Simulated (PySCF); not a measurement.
# AlH2Cl (SMILES [H][Al]([H])[Cl]): CCSDTQ/STO-3G

What is the energy change on altering one bond length of AlH2Cl at CCSDTQ/STO-3G? 

The calculation is run with PySCF 2.14.0.

7 further runs of the same task are left out: 7 set aside as unsound or not needed.

## Step 1: Starting point

AlH2Cl: 4 atoms, total charge 0, spin state singlet. SMILES: `[H][Al]([H])[Cl]`. The shape comes from GFN2-xTB, which is rough for such elements, and wasn't checked as a minimum.

Bond lengths: Al1–Cl4 2.014 Å, Al1–H2 1.538 Å, Al1–H3 1.538 Å. Angles: H2–Al1–Cl4 121.9°, H3–Al1–Cl4 121.9°, H2–Al1–H3 116.1°.

## Step 2: The energy at CCSDTQ/STO-3G

calc.py

```python
from pyscf import gto, cc

molecule = gto.M(
    atom=[
    ('Al', (0.049780, 0.082930, -0.002200)),
    ('H', (1.587020, 0.109500, 0.013310)),
    ('H', (-0.651090, 1.451440, -0.019500)),
    ('Cl', (-0.985710, -1.643880, 0.008400)),
],
    max_memory=1860,
    charge=0,
    basis='sto-3g',
    verbose=3,
)

mf = molecule.RHF()
mf.conv_tol = 1e-10
mf.kernel()
if not mf.converged:
    mf = mf.newton().run(mf.mo_coeff, mf.mo_occ)

mycc = cc.CCSDTQ(mf, frozen=10)
mycc.kernel()
e_final = mycc.e_tot
print('Final energy', e_final)
```

Run with:

```sh
$ OMP_NUM_THREADS=1 python calc.py
```

The program printed:

```text
converged SCF energy = -694.830607383862
_make_eris_incore_RCCSDTQ

WARN: A large `blksize` is being used, which may cause large memory consumption
      for storing contraction intermediates. If memory is sufficient, consider using
      `pyscf.cc.rccsdtq_highm.RCCSDTQ` instead.

RCCSDTQ converged
E(RCCSDTQ) = -694.8773878838418   E_corr = -0.04678049997987752
E_corr(same-spin) = -0.00244455452636317
E_corr(oppo-spin) = -0.0443359454535144
Final energy -694.8773878838418
```

Run time: 6.3 s. Hardware: 1 thread of Arm Neoverse N1, shared host; peak memory 0.13 GiB.

## Step 3: The distorted shape at the same level

input.py

```python
from pyscf import gto, scf, cc

mol = gto.M(
    atom='''
Al    -1.794903     0.051046    -0.020812
H      1.587020     0.109500     0.013310
H     -2.495773     1.419556    -0.038112
Cl    -2.830393    -1.675764    -0.010212
''',
    max_memory=1860,
    charge=0,
    basis='sto-3g',
    verbose=4,
    spin=0,
)

hf = scf.RHF(mol)
hf.conv_tol = 1e-10
hf.kernel()
if not hf.converged:
    hf = hf.newton().run(hf.mo_coeff, hf.mo_occ)

mycc = cc.CCSDTQ(hf, frozen=10)
mycc.kernel()
energy = mycc.e_tot
print(f'total energy: {energy:.8f} hartree')
```

Run with:

```sh
$ OMP_NUM_THREADS=1 python input.py
```

The program printed:

```text
PySCF version 2.14.0

[INPUT] num. atoms = 4
[INPUT] num. electrons = 32
[INPUT] charge = 0
[INPUT] spin (= nelec alpha-beta = 2S) = 0
[INPUT] symmetry False subgroup None
[INPUT] Mole.unit = angstrom
[INPUT] Symbol           X                Y                Z      unit          X                Y                Z       unit  Magmom
[INPUT]  1 Al    -1.794903000000   0.051046000000  -0.020812000000 AA   -3.391875090160   0.096462959755  -0.039328980104 Bohr   0.0
[INPUT]  2 H      1.587020000000   0.109500000000   0.013310000000 AA    2.999033154207   0.206925010640   0.025152254718 Bohr   0.0
[INPUT]  3 H     -2.495773000000   1.419556000000  -0.038112000000 AA   -4.716327439084   2.682572058483  -0.072021242059 Bohr   0.0
[INPUT]  4 Cl    -2.830393000000  -1.675764000000  -0.010212000000 AA   -5.348667594886  -3.166735009406  -0.019297883184 Bohr   0.0

nuclear repulsion = 69.4902735714844
number of shells = 12
number of NR pGTOs = 60
number of NR cGTOs = 20
basis = sto-3g
ecp = {}

[... 39 lines left out ...]
converged SCF energy = -694.500072292721
[... 16 lines left out ...]
WARN: A large `blksize` is being used, which may cause large memory consumption
[... 10 lines left out ...]
Init t2, MP2 energy = -694.620429802877  E_corr(MP2) -0.120357510156
[... 18 lines left out ...]
RCCSDTQ converged
[... 3 lines left out ...]
total energy: -694.69647382 hartree
```

It took 7.8 s on 1 thread of Arm Neoverse N1, shared host; peak memory 0.11 GiB.

## Step 4: Results

At CCSDTQ/STO-3G, 10 core orbitals frozen:

| quantity | value |
| --- | --- |
| first shape: total energy | -694.87739 Eh |
| first shape: dipole moment (Hartree–Fock density) | 2.31 D |
| first shape: HOMO energy (Hartree–Fock orbitals) | -9.39 eV |
| first shape: LUMO energy (Hartree–Fock orbitals) | 7.94 eV |
| first shape: HOMO–LUMO gap (Hartree–Fock orbitals) | 17.34 eV |
| first shape: correlation energy (10 core orbitals frozen) | -46.8 mEh |
| first shape: T1 diagnostic | 0.007 |
| distorted shape: total energy | -694.69647 Eh |
| distorted shape: dipole moment (Hartree–Fock density) | 2.60 D |
| distorted shape: HOMO energy (Hartree–Fock orbitals) | -3.32 eV |
| distorted shape: LUMO energy (Hartree–Fock orbitals) | 2.62 eV |
| distorted shape: HOMO–LUMO gap (Hartree–Fock orbitals) | 5.94 eV |
| distorted shape: correlation energy (10 core orbitals frozen) | -196.4 mEh |
| distorted shape: T1 diagnostic | 0.064 |
| energy change with the Al1–H2 bond stretched from 1.538 to 3.383 Å | 4.923 eV |

With the Al1–H2 bond stretched from 1.538 to 3.383 Å the energy rises by 4.92 eV (475 kJ/mol). The first shape isn't relaxed at this level, so the change isn't measured from a minimum. The minimal basis adds a large error of its own. Mulliken charges (first shape) of the mean-field density run from -0.50 on Cl4 to +1.00 on Al1; they depend strongly on the basis. Mulliken charges (distorted shape) of the mean-field density run from -0.46 on Cl4 to +0.95 on Al1; they depend strongly on the basis.
